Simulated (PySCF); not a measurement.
# NH3S (Thiohydroxylamine): levels of theory compared

Aim: a comparison of 6 runs (BCCD(T)/STO-6G, CCSDT(Q)/STO-6G, CCSDT/STO-6G, CCSDTQ/STO-6G, NEVPT2(2,2)/STO-6G, CCSD(T)/STO-6G) of NH3S (Thiohydroxylamine). The job is set up through a Python script.

Program for the calculation: PySCF 2.14.0.

### 1 The structure to begin with

NH3S: 5 atoms, total charge 0, spin state singlet. SMILES: `NS`. The S2–H5 distance was set to 3.747 Å, away from the relaxed value. At this shape the atoms don't form one bonded unit as the SMILES string has it.

Bond lengths: N1–S2 1.719 Å, N1–H3 1.015 Å, N1–H4 1.015 Å. Angles: S2–N1–H3 109.8°, S2–N1–H4 109.7°, H3–N1–H4 108.9°.

### 2 The energy at BCCD(T)/STO-6G (run 1)

input.py

```python
from pyscf import gto, scf, cc
from pyscf.cc.bccd import bccd_kernel_

system = gto.M(
    atom='''
N       -1.867653      -1.270720       1.289631
S       -1.536623       0.191050       2.131661
H       -1.689853      -2.064010       1.896761
H       -2.840883      -1.288040       1.002121
H        1.115440       1.378440      -0.234860
''',
    max_memory=1860,
    basis='sto-6g',
    spin=0,
    verbose=3,
)

mf = scf.RHF(system)
mf.conv_tol = 1e-10
mf.kernel()
if not mf.converged:
    mf = mf.newton().run(mf.mo_coeff, mf.mo_occ)

mycc = cc.CCSD(mf, frozen=6).run()
mycc = bccd_kernel_(mycc, diis=True)
e_t = mycc.ccsd_t()
e_final = mycc.e_tot + e_t
print(f'total energy: {e_final:.8f} hartree')
```

On the command line:

```
$ OMP_NUM_THREADS=1 python input.py
```

What it wrote:

```text
converged SCF energy = -451.787527074965
E(CCSD) = -452.1022119708877  E_corr = -0.3146848959230185
BCCD loop starts.

[... 28 lines left out ...]
CCSD converged
[... 30 lines left out ...]
CCSD converged
[... 25 lines left out ...]
CCSD converged
[... 23 lines left out ...]
CCSD converged
[... 3 lines left out ...]
******** <class 'pyscf.cc.ccsd.CCSD'> ********
CC2 = 0
CCSD nocc = 7, nmo = 11
frozen orbitals 6
max_cycle = 50
direct = 0
conv_tol = 1e-07
conv_tol_normt = 1e-05
diis_space = 6
diis_start_cycle = 0
diis_start_energy_diff = 1e+09
Init E_corr(CCSD) = -0.317623723012778
cycle = 1  E_corr(CCSD) = -0.31762412221398  dE = -3.99201201e-07  norm(t1,t2) = 2.50359e-05
cycle = 2  E_corr(CCSD) = -0.317623189342052  dE = 9.32871928e-07  norm(t1,t2) = 1.6514e-05
cycle = 3  E_corr(CCSD) = -0.317623951275492  dE = -7.6193344e-07  norm(t1,t2) = 2.99214e-05
cycle = 4  E_corr(CCSD) = -0.317623863913455  dE = 8.73620371e-08  norm(t1,t2) = 5.28607e-06
CCSD converged
E(CCSD) = -452.1025629076278  E_corr = -0.3176238639134552
BCC iter:    4  E:    -452.102562907628  dE:   -5.099e-09  |t1|:    9.631e-06
CCSD(T) correction = -0.0109523327260843
total energy: -452.11351524 hartree
```

Run time: 1.1 s. Hardware: 1 thread of Arm Neoverse V2, shared host; peak memory 0.1 GiB.

### 3 The energy at CCSDT(Q)/STO-6G (run 2)

job.py

```python
from pyscf import gto, scf, cc

system = gto.M(
    atom='''
N       -1.867653      -1.270720       1.289631
S       -1.536623       0.191050       2.131661
H       -1.689853      -2.064010       1.896761
H       -2.840883      -1.288040       1.002121
H        1.115440       1.378440      -0.234860
''',
    spin=0,
    charge=0,
    verbose=3,
    basis='sto-6g',
    max_memory=1860,
)

mf = scf.RHF(system)
mf.conv_tol = 1e-10
mf.kernel()
if not mf.converged:
    mf = mf.newton().run(mf.mo_coeff, mf.mo_occ)

mycc = cc.CCSDT(mf, frozen=6)
mycc.kernel()
e_bracket, e_q = mycc.ccsdt_q()
etot = mycc.e_tot + e_q
print(f'total energy: {etot:.8f} hartree')
```

On the command line:

```
$ OMP_NUM_THREADS=1 python job.py
```

What it wrote:

```text
converged SCF energy = -451.787527074965
_make_eris_incore_RCCSDT

WARN: A large `blksize` is being used, which may cause large memory consumption
      for storing contraction intermediates. If memory is sufficient, consider using
      `pyscf.cc.rccsdt_highm.RCCSDT` instead.

RCCSDT converged
E(RCCSDT) = -452.1097901798887   E_corr = -0.3222631049240735
E_corr(same-spin) = -0.00894073766695318
E_corr(oppo-spin) = -0.31332236725712
_make_eris_incore_RCCSDT
total energy: -452.11071244 hartree
```

Wall time 1.4 s (1 thread of Arm Neoverse V2, shared host); peak memory 0.1 GiB.

Runs 3 to 5 aren't shown in full; the table further down has their settings and results.

### 4 A single-point energy at CCSD(T)/STO-6G (run 6)

calc.py

```python
from pyscf import gto, cc

mol = gto.M(
    atom=[
    ('N', (-1.867653, -1.270720, 1.289631)),
    ('S', (-1.536623, 0.191050, 2.131661)),
    ('H', (-1.689853, -2.064010, 1.896761)),
    ('H', (-2.840883, -1.288040, 1.002121)),
    ('H', (1.115440, 1.378440, -0.234860)),
],
    verbose=4,
    max_memory=1860,
    charge=0,
    basis='sto-6g',
)

calc0 = mol.RHF()
calc0.conv_tol = 1e-10
calc0.kernel()
if not calc0.converged:
    calc0 = calc0.newton().run(calc0.mo_coeff, calc0.mo_occ)

mycc = cc.CCSD(calc0, frozen=6)
mycc.kernel()
e_t = mycc.ccsd_t()
energy = mycc.e_tot + e_t
print('E(%s) = %.9f' % ('CCSD(T)', energy))
```

On the command line:

```
$ OMP_NUM_THREADS=1 python calc.py
```

What it wrote:

```text
PySCF version 2.14.0

[INPUT] num. atoms = 5
[INPUT] num. electrons = 26
[INPUT] charge = 0
[INPUT] spin (= nelec alpha-beta = 2S) = 0
[INPUT] symmetry False subgroup None
[INPUT] Mole.unit = angstrom
[INPUT] Symbol           X                Y                Z      unit          X                Y                Z       unit  Magmom
[INPUT]  1 N     -1.867653000000  -1.270720000000   1.289631000000 AA   -3.529352665722  -2.401312781007   2.437049391749 Bohr   0.0
[INPUT]  2 S     -1.536623000000   0.191050000000   2.131661000000 AA   -2.903796626708   0.361032176098   4.028255480416 Bohr   0.0
[INPUT]  3 H     -1.689853000000  -2.064010000000   1.896761000000 AA   -3.193359360775  -3.900413618364   3.584358813756 Bohr   0.0
[INPUT]  4 H     -2.840883000000  -1.288040000000   1.002121000000 AA   -5.368490821933  -2.434042837485   1.893734233675 Bohr   0.0
[INPUT]  5 H      1.115440000000   1.378440000000  -0.234860000000 AA    2.107876108385   2.604874079145  -0.443821077615 Bohr   0.0

[... 52 lines left out ...]
converged SCF energy = -451.787527074965
[... 12 lines left out ...]
Init t2, MP2 energy = -452.064077407977  E_corr(MP2) -0.276550333012803
[... 17 lines left out ...]
CCSD converged
[... 2 lines left out ...]
E(CCSD(T)) = -452.114305704
```

Run time: 0.84 s. Hardware: 1 thread of Arm Neoverse V2, shared host; peak memory 0.12 GiB.

### 5 All runs side by side

| run | level | energy (Eh) | correlation energy (mEh) | wall time |
| --- | --- | --- | --- | --- |
| 1 | BCCD(T)/STO-6G | -452.113515 | -326.0 | 1.1 s |
| 2 | CCSDT(Q)/STO-6G | -452.110712 | -323.2 | 1.4 s |
| 3 | CCSDT/STO-6G | -452.109790 | -322.3 | 1.1 s |
| 4 | CCSDTQ/STO-6G | -452.110482 | -323.0 | 7.8 s |
| 5 | NEVPT2(2,2)/STO-6G | -452.089381 | – | 0.78 s |
| 6 | CCSD(T)/STO-6G | -452.114306 | -326.8 | 0.84 s |

### 6 Summary of results

```
                                          quantity          value
                               run 6: total energy  -452.11431 Eh
       run 6: dipole moment (Hartree–Fock density)         3.21 D
        run 6: HOMO energy (Hartree–Fock orbitals)       -3.38 eV
        run 6: LUMO energy (Hartree–Fock orbitals)        0.78 eV
      run 6: HOMO–LUMO gap (Hartree–Fock orbitals)        4.16 eV
run 6: correlation energy (6 core orbitals frozen)     -326.8 mEh
                             run 6: (T) correction     -12.09 mEh
                              run 6: T1 diagnostic          0.023
```

**Reading.** In runs 2, 3, 4, 6 the T1 diagnostic is large, so a single reference may not serve. In runs 1, 2, 3, 4, 5, 6 the basis is minimal, so dipoles, gaps and forces are rough. All runs together took 13 s, the longest 7.8 s.
